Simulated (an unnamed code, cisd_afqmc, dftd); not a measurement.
System: CH₄N, charge 0, doublet. CH4N (SMILES C[NH], doublet).
B3LYP-D3(BJ)/def2-TZVP minimum from the unnamed code:
```
C
H 1 1.0903
H 1 1.1007 2 108.68
H 1 1.1007 2 108.68 3 -114.61
N 1 1.4368 2 110.64 3 122.69
H 5 1.0259 1 107.09 2 180.00
```
Charge 0, spin multiplicity 2.

Quantity: enthalpy of formation at 298 K (by atomisation, with harmonic B3LYP-D3(BJ) thermal terms and the atoms' measured values of the G2/97 table; no spin-orbit terms), in kcal/mol. Radicals and triplets start from unrestricted determinants; spin-orbit coupling is neglected. Cores are frozen in correlated methods. Rows without X2C or -DK are non-relativistic. AFQMC/CISD: phaseless, guided by CISD from CCSD amplitudes; bars are statistical, one sigma. Outlying blocks are dropped, and bars are widened where a walk drifts. Over all cases where full CI ran beside it in this data, AFQMC minus full CI had a median of +0.1 mEh and passed +0.4 mEh in a tenth of the cases. CBS(X,Y): correlation extrapolated as X^-3, Hartree-Fock from the larger set (Q,5: extrapolated as (X+1)exp(-9√X)). A bracket is a step between two methods taken in the basis named. The functionals are non-relativistic, so their misses hold any scalar relativity. Double hybrids freeze cores in their MP2 part. 'core' is core correlation in cc-pwCVTZ, 'X2C' scalar relativity in cc-pVTZ-DK, both at CCSD(T). Where a partner has so few electrons that a lower coupled-cluster level is exact, that level stands in.

| level | program | enthalpy of formation at 298 K (kcal/mol) | difference against the last row |
|---|---|---|---|
| r2SCAN-D4/def2-TZVPD | unnamed code + dftd4 | 40.5 | -2.0 |
| B3LYP-D4/def2-TZVPD | unnamed code + dftd4 | 36.3 | -6.2 |
| r2SCANh-D4/def2-TZVPD | unnamed code + dftd4 | 43.3 | 0.8 |
| CAM-B3LYP-D4/def2-TZVPD | unnamed code + dftd4 | 35.8 | -6.7 |
| B2GP-PLYP/def2-TZVPD | unnamed code | 49.5 | 7.0 |
| MP2/aug-cc-pVDZ | unnamed code | 77.4 | 34.9 |
| MP2/cc-pVDZ | unnamed code | 85.4 | 42.9 |
| CCSD/CBS(aug-cc-pVTZ,aug-cc-pVQZ) | unnamed code | 49.8 | 7.3 |
| CCSD(T)/aug-cc-pVTZ | unnamed code | 53.2 | 10.7 |
| CCSD(T)/CBS(aug-cc-pVTZ,aug-cc-pVQZ) + core + X2C | unnamed code | 42.4 | -0.1 |
| CCSD(T)/CBS(cc-pVQZ,cc-pV5Z) + core + X2C | unnamed code | 42.7 | 0.2 |
| AFQMC/CISD/cc-pVDZ | cisd_afqmc | 83.2 ± 0.2 | 40.7 |
| CCSD(T)/CBS(cc-pVQZ,cc-pV5Z) + [CCSDT(Q) - CCSD(T)]/cc-pVTZ + core + X2C | unnamed code | 42.5 | 0.0 |
